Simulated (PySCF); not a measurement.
**One shape, several levels: SiH2SF (SMILES F[SiH]S)**

Aim: a comparison of 6 runs (U-r2SCAN/STO-3G, UB2PLYP/STO-3G, UM06-2X/STO-3G, USVWN5/STO-3G, UCCSDT/STO-3G, UCCSD(T)/STO-3G) of SiH2SF. Input form: a Python script.

Program for the calculation: PySCF 2.14.0.

2 further runs of the same task are left out: 2 set aside as unsound or not needed.

### Step 1. The molecule

The species is SiH2SF (5 atoms), meant as a doublet with charge 0. SMILES: `F[SiH]S`. The Si2–H4 distance was set to 2.681 Å, away from the relaxed value. At this shape a bond of the SMILES string is far longer than usual.

Bond lengths: F1–Si2 1.603 Å, Si2–S3 2.122 Å, S3–H5 1.344 Å. Angles: F1–Si2–S3 112.5°, Si2–S3–H5 95.0°.

### Step 2. The energy at U-r2SCAN/STO-3G (run 1)

run.py

```python
from pyscf import gto, dft

mol = gto.M(
    atom=[
    ('F', (-1.248380, 0.471583, 1.783949)),
    ('Si', (-0.635480, 0.830783, 0.346449)),
    ('S', (1.394620, 1.437283, 0.457949)),
    ('H', (-0.621800, -1.416500, -1.115500)),
    ('H', (1.136620, 2.598283, 1.084749)),
],
    basis='sto-3g',
    max_memory=1860,
    verbose=3,
    spin=1,
    charge=0,
)

mf = dft.UKS(mol, xc='r2scan')
mf.grids.level = 5
mf.conv_tol = 1e-10
mf.kernel()
if not mf.converged:
    mf = mf.newton().run(mf.mo_coeff, mf.mo_occ)

e_tot = mf.e_tot
print(f'total energy: {e_tot:.8f} hartree')
```

The run is started by

```console
OMP_NUM_THREADS=1 python run.py
```

Output:

```text
WARN: HOMO -0.190159417010434 >= LUMO -0.190159417010432

converged SCF energy = -779.296079627155  <S^2> = 0.81478742  2S+1 = 2.0637707
total energy: -779.29607963 hartree
```

Wall time 11 s (1 thread of Arm Neoverse V1, shared host); peak memory 0.26 GiB.

### Step 3. The energy at UB2PLYP/STO-3G (run 2)

run.py

```python
from pyscf import gto, dft, mp

molecule = gto.M(
    atom=[
    ('F', (-1.248380, 0.471583, 1.783949)),
    ('Si', (-0.635480, 0.830783, 0.346449)),
    ('S', (1.394620, 1.437283, 0.457949)),
    ('H', (-0.621800, -1.416500, -1.115500)),
    ('H', (1.136620, 2.598283, 1.084749)),
],
    basis='sto-3g',
    verbose=3,
    max_memory=1860,
    spin=1,
)

calc0 = dft.UKS(molecule)
calc0.xc = '0.53*HF + 0.47*B88, 0.73*LYP'
calc0.grids.level = 5
calc0.conv_tol = 1e-10
calc0.kernel()
if not calc0.converged:
    calc0 = calc0.newton().run(calc0.mo_coeff, calc0.mo_occ)

pt = mp.MP2(calc0, frozen=11).run()
etot = calc0.e_tot + 0.27 * pt.e_corr
print('PT2 part  %.8f' % (0.27 * pt.e_corr))
print('E(%s) = %.9f' % ('B2PLYP', etot))
```

The run is started by

```console
OMP_NUM_THREADS=1 python run.py
```

Output:

```text
WARN: HOMO -0.168451877712338 >= LUMO -0.168451877712339

converged SCF energy = -778.908138266046  <S^2> = 0.84467238  2S+1 = 2.0925318
E(UMP2) = -779.01895437214  E_corr = -0.110816106094474
E(SCS-UMP2) = -779.023070617287  E_corr = -0.114932351241032
PT2 part  -0.02992035
E(B2PLYP) = -778.938058615
```

Run time: 7.2 s. Hardware: 1 thread of Arm Neoverse V1, shared host; peak memory 0.26 GiB.

Runs 3 to 5 aren't shown in full; the table further down has their settings and results.

### Step 4. The energy at UCCSD(T)/STO-3G (run 6)

start.xyz

```xyz
5

F     -1.248380     0.471583     1.783949
Si    -0.635480     0.830783     0.346449
S      1.394620     1.437283     0.457949
H     -0.621800    -1.416500    -1.115500
H      1.136620     2.598283     1.084749
```

calc.py

```python
from pyscf import gto, scf, cc

mol = gto.M(
    atom='start.xyz',
    verbose=4,
    charge=0,
    max_memory=1860,
    spin=1,
    basis='sto-3g',
)

myscf = scf.UHF(mol)
myscf.conv_tol = 1e-10
myscf.kernel()
if not myscf.converged:
    myscf = myscf.newton().run(myscf.mo_coeff, myscf.mo_occ)

mycc = cc.CCSD(myscf, frozen=11)
mycc.kernel()
e_t = mycc.ccsd_t()
energy = mycc.e_tot + e_t
print('E = %.10f Eh' % energy)
```

The run is started by

```console
OMP_NUM_THREADS=1 python calc.py
```

Output:

```text
PySCF version 2.14.0

[INPUT] num. atoms = 5
[INPUT] num. electrons = 41
[INPUT] charge = 0
[INPUT] spin (= nelec alpha-beta = 2S) = 1
[INPUT] symmetry False subgroup None
[INPUT] Mole.unit = angstrom
[INPUT] Symbol           X                Y                Z      unit          X                Y                Z       unit  Magmom
[INPUT]  1 F     -1.248380000000   0.471583000000   1.783949000000 AA   -2.359096299385   0.891162715001   3.371175030192 Bohr   0.0
[INPUT]  2 Si    -0.635480000000   0.830783000000   0.346449000000 AA   -1.200883157639   1.569952338945   0.654693726129 Bohr   0.0
[INPUT]  3 S      1.394620000000   1.437283000000   0.457949000000 AA    2.635449847841   2.716071233493   0.865398189018 Bohr   0.0
[INPUT]  4 H     -0.621800000000  -1.416500000000  -1.115500000000 AA   -1.175031704255  -2.676797055446  -2.107989491952 Bohr   0.0
[INPUT]  5 H      1.136620000000   2.598283000000   1.084749000000 AA    2.147900507703   4.910043264113   2.049878523896 Bohr   0.0

[... 88 lines left out ...]
converged SCF energy = -777.840470392065  <S^2> = 0.95576131  2S+1 = 2.1961433
[... 12 lines left out ...]
Init t2, MP2 energy = -0.0686075259320123
[... 30 lines left out ...]
UCCSD converged
[... 2 lines left out ...]
E = -777.9387915187 Eh
```

Wall time 0.92 s (1 thread of Arm Neoverse V1, shared host); peak memory 0.13 GiB.

### Step 5. All runs side by side

| run | level | frozen core orbitals | integration grid | energy (Eh) | dipole moment (D) of the reference | HOMO energy (eV) | LUMO energy (eV) | wall time |
| --- | --- | --- | --- | --- | --- | --- | --- | --- |
| 1 | U-r2SCAN/STO-3G | – | 5 | -779.296080 | 1.72 | -1.67 | 0.37 | 11 s |
| 2 | UB2PLYP/STO-3G | 11 | 5 | -778.938059 | 1.28 | -3.71 | 2.62 | 7.2 s |
| 3 | UM06-2X/STO-3G | – | 5 | -779.369946 | 1.38 | -3.73 | 1.99 | 11 s |
| 4 | USVWN5/STO-3G | – | 5 | -776.093265 | 1.98 | -1.33 | 0.08 | 3.9 s |
| 5 | UCCSDT/STO-3G | 11 | – | -777.939622 | 1.08 | -5.55 | 5.63 | 7.8 s |
| 6 | UCCSD(T)/STO-3G | 11 | – | -777.938792 | 1.08 | -5.55 | 5.63 | 0.92 s |

### Step 6. Outcome

| quantity | value |
| --- | --- |
| run 6: total energy | -777.93879 Eh |
| run 6: dipole moment (Hartree–Fock density) | 1.08 D |
| run 6: HOMO energy (Hartree–Fock orbitals) (highest over α and β) | -5.55 eV |
| run 6: LUMO energy (Hartree–Fock orbitals) (lowest over α and β) | 5.63 eV |
| run 6: correlation energy (11 core orbitals frozen) | -98.3 mEh |
| run 6: (T) correction | -6.03 mEh |
| run 6: ⟨S²⟩ of the reference determinant | 0.956 |
| run 6: T1 diagnostic | 0.035 |

Over runs 1, 2, 3, 4 the dipole moment (its size) runs from 1.28 D (UB2PLYP/STO-3G) to 1.98 D (USVWN5/STO-3G). A double hybrid's value is that of its SCF part. Totals of different functionals can't be ranked against each other. In runs 1, 2, 3, 4, 5, 6 the basis is minimal, so the values are rough. Spin contamination of the reference: run 5 ⟨S²⟩ = 0.96, run 6 ⟨S²⟩ = 0.96. All runs together took 43 s, the longest 11 s.
